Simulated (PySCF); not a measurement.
**HS− (hydrosulfide) at QCISD(T)/SBKJC (core potential)**

What is the energy change on altering one bond length of HS− (hydrosulfide) at QCISD(T)/SBKJC (core potential)? The job is set up through a Python script.

The results are computed with PySCF 2.14.0.

13 further runs of the same task are left out: 3 that didn't finish, 10 set aside as unsound or not needed.

## 1. Starting point

The species is HS− (2 atoms), meant as a singlet with charge -1. SMILES: `[SH-]`. Geometry: relaxed at PBE0-D4/def2-TZVPD.

Bond lengths: S1–H2 1.346 Å.

## 2. The energy at QCISD(T)/SBKJC (core potential)

The input, job.py:

```python
from pyscf import gto, cc

mol = gto.M(
    atom='''
S      1.086026    -0.355080     0.558414
H     -1.086026     0.355080    -0.558414
''',
    max_memory=1860,
    basis='sbkjc',
    verbose=3,
    unit='bohr',
    spin=0,
    ecp={'S': 'sbkjc'},
    charge=-1,
)

myscf = mol.RHF()
myscf.conv_tol = 1e-10
myscf.kernel()
if not myscf.converged:
    myscf = myscf.newton().run(myscf.mo_coeff, myscf.mo_occ)

mycc = cc.QCISD(myscf)
mycc.kernel()
e_t = mycc.qcisd_t()
e_final = mycc.e_tot + e_t
print('Final energy', e_final)
```

Started as:

```console
$ OMP_NUM_THREADS=1 python job.py
```

The log of the run:

```text
converged SCF energy = -10.50419011858
E(QCISD) = -10.55702509472986  E_corr = -0.0528349761498782
QCISD(T) correction = -0.000369708231269599
Final energy -10.557394802961133
```

It took 0.83 s on 1 thread of Arm Neoverse V1, shared host; peak memory 0.12 GiB.

## 3. The distorted shape, same level

The input, geometry.xyz:

```xyz
2

S      1.953957    -0.638852     1.004688
H     -0.574700     0.187900    -0.295500
```

The input, job.py:

```python
from pyscf import gto, cc

mol = gto.M(
    atom='geometry.xyz',
    max_memory=1860,
    verbose=4,
    spin=0,
    ecp={'S': 'sbkjc'},
    basis='sbkjc',
    charge=-1,
)

mf = mol.RHF()
mf.conv_tol = 1e-10
mf.kernel()
if not mf.converged:
    mf = mf.newton().run(mf.mo_coeff, mf.mo_occ)

mycc = cc.QCISD(mf)
mycc.kernel()
e_t = mycc.qcisd_t()
e_final = mycc.e_tot + e_t
print('E(%s) = %.9f' % ('QCISD(T)', e_final))
```

Started as:

```console
$ OMP_NUM_THREADS=1 python job.py
```

The log of the run:

```text
PySCF version 2.14.0

[INPUT] num. atoms = 2
[INPUT] num. electrons = 8
[INPUT] charge = -1
[INPUT] spin (= nelec alpha-beta = 2S) = 0
[INPUT] symmetry False subgroup None
[INPUT] Mole.unit = angstrom
[INPUT] Symbol           X                Y                Z      unit          X                Y                Z       unit  Magmom
[INPUT]  1 S      1.953957000000  -0.638852000000   1.004688000000 AA    3.692443589177  -1.207255314131   1.898585160637 Bohr   0.0
[INPUT]  2 H     -0.574700000000   0.187900000000  -0.295500000000 AA   -1.086025603788   0.355079538806  -0.558414069809 Bohr   0.0

nuclear repulsion = 1.07225799041938
number of shells = 6
number of NR pGTOs = 19
number of NR cGTOs = 10
basis = sbkjc
ecp = {'S': 'sbkjc'}

******** <class 'pyscf.scf.hf.RHF'> ********
method = RHF
initial guess = minao
damping factor = 0
level_shift factor = 0
DIIS = <class 'pyscf.scf.diis.CDIIS'>
diis_start_cycle = 1
diis_space = 8
diis_damp = 0
SCF conv_tol = 1e-10
SCF conv_tol_grad = None
SCF max_cycles = 50
direct_scf = True
direct_scf_tol = 1e-13
Set gradient conv threshold to 1e-05
Initial guess from minao.
init E= -9.61761745772154
  HOMO = -0.141835282881266  LUMO = -0.114064898474791  gap/eV = 0.75567
cycle= 1 E= -10.3291121134285  delta_E= -0.711  |g|= 0.106  |ddm|=  2.1
  HOMO = -0.0788258522538492  LUMO = 0.179499598770496  gap/eV = 7.02939
cycle= 2 E= -10.3346949466392  delta_E= -0.00558  |g|= 0.0212  |ddm|= 0.161
  HOMO = -0.0878210265042202  LUMO = 0.174047445735478  gap/eV = 7.12580
cycle= 3 E= -10.3350784945217  delta_E= -0.000384  |g|= 0.00506  |ddm|= 0.0501
  HOMO = -0.0854142958055822  LUMO = 0.176906924179128  gap/eV = 7.13812
cycle= 4 E= -10.3351101507879  delta_E= -3.17e-05  |g|= 0.00176  |ddm|= 0.0184
  HOMO = -0.0848220249017612  LUMO = 0.176974854678777  gap/eV = 7.12386
cycle= 5 E= -10.33511169017  delta_E= -1.54e-06  |g|= 0.000148  |ddm|= 0.00333
  HOMO = -0.084790217856045  LUMO = 0.177000607236582  gap/eV = 7.12369
cycle= 6 E= -10.3351117097738  delta_E= -1.96e-08  |g|= 8.51e-06  |ddm|= 0.000382
  HOMO = -0.0847878949844497  LUMO = 0.177002042389899  gap/eV = 7.12367
cycle= 7 E= -10.3351117098251  delta_E= -5.13e-11  |g|= 9.43e-07  |ddm|= 1.58e-05
  HOMO = -0.0847882304710672  LUMO = 0.177002074636154  gap/eV = 7.12368
Extra cycle  E= -10.3351117098254  delta_E= -2.86e-13  |g|= 4.49e-07  |ddm|= 1.98e-06
converged SCF energy = -10.3351117098254

******** <class 'pyscf.cc.qcisd.QCISD'> ********
QCISD nocc = 4, nmo = 10
max_cycle = 50
direct = 0
conv_tol = 1e-07
conv_tol_normt = 1e-05
diis_space = 6
diis_start_cycle = 0
diis_start_energy_diff = 1e+09
Init t2, MP2 energy = -10.4071307044024  E_corr(MP2) -0.0720189945770314
Init E_corr(QCISD) = -0.0720189945772265
cycle = 1  E_corr(QCISD) = -0.0883470160669006  dE = -0.0163280215  norm(t1,t2) = 0.149605
cycle = 2  E_corr(QCISD) = -0.101660196768827  dE = -0.0133131807  norm(t1,t2) = 0.098045
cycle = 3  E_corr(QCISD) = -0.112395008800927  dE = -0.010734812  norm(t1,t2) = 0.060464
cycle = 4  E_corr(QCISD) = -0.117996941499311  dE = -0.0056019327  norm(t1,t2) = 0.0249041
cycle = 5  E_corr(QCISD) = -0.116483853247516  dE = 0.00151308825  norm(t1,t2) = 0.00442807
cycle = 6  E_corr(QCISD) = -0.117517416946963  dE = -0.0010335637  norm(t1,t2) = 0.00417649
cycle = 7  E_corr(QCISD) = -0.117440137068911  dE = 7.72798781e-05  norm(t1,t2) = 0.000779184
cycle = 8  E_corr(QCISD) = -0.117401772577042  dE = 3.83644919e-05  norm(t1,t2) = 0.000268849
cycle = 9  E_corr(QCISD) = -0.117403093168369  dE = -1.32059133e-06  norm(t1,t2) = 5.58338e-05
cycle = 10  E_corr(QCISD) = -0.117404891031411  dE = -1.79786304e-06  norm(t1,t2) = 1.64576e-05
cycle = 11  E_corr(QCISD) = -0.117404426387041  dE = 4.6464437e-07  norm(t1,t2) = 4.95079e-06
cycle = 12  E_corr(QCISD) = -0.117404274747187  dE = 1.51639854e-07  norm(t1,t2) = 1.32505e-06
cycle = 13  E_corr(QCISD) = -0.117404272447536  dE = 2.29965136e-09  norm(t1,t2) = 1.87611e-07
QCISD converged
E(QCISD) = -10.4525159822729  E_corr = -0.1174042724475359
QCISD(T) correction = -0.00522055924922427
E(QCISD(T)) = -10.457736542
```

It took 0.93 s on 1 thread of Arm Neoverse V1, shared host; peak memory 0.12 GiB.

## 4. What came out

At QCISD(T)/SBKJC (core potential):

| quantity | value |
| --- | --- |
| first shape: total energy | -10.55739 Eh |
| first shape: HOMO energy (Hartree–Fock orbitals) | -2.07 eV |
| first shape: LUMO energy (Hartree–Fock orbitals) | 12.77 eV |
| first shape: HOMO–LUMO gap (to an unbound level, set by the basis) | 14.84 eV |
| first shape: correlation energy | -53.2 mEh |
| first shape: (T) correction | -0.37 mEh |
| first shape: T1 diagnostic | 0.006 |
| distorted shape: total energy | -10.45774 Eh |
| distorted shape: HOMO energy (Hartree–Fock orbitals) | -2.31 eV |
| distorted shape: LUMO energy (Hartree–Fock orbitals) | 4.82 eV |
| distorted shape: HOMO–LUMO gap (to an unbound level, set by the basis) | 7.12 eV |
| distorted shape: correlation energy | -122.6 mEh |
| distorted shape: (T) correction | -5.22 mEh |
| distorted shape: T1 diagnostic | 0.082 |
| energy change with the S1–H2 bond stretched from 1.346 to 2.961 Å | 2.712 eV |

What this shows: With the S1–H2 bond stretched from 1.346 to 2.961 Å the energy rises by 2.71 eV (262 kJ/mol). The first shape isn't relaxed at this level, so the change isn't measured from a minimum. The triples (first shape) make up 0.7 % of the correlation energy. The T1 diagnostic (distorted shape) of 0.082 is above the customary mark for such species, so a single reference may not serve. The triples (distorted shape) make up 4.3 % of the correlation energy.
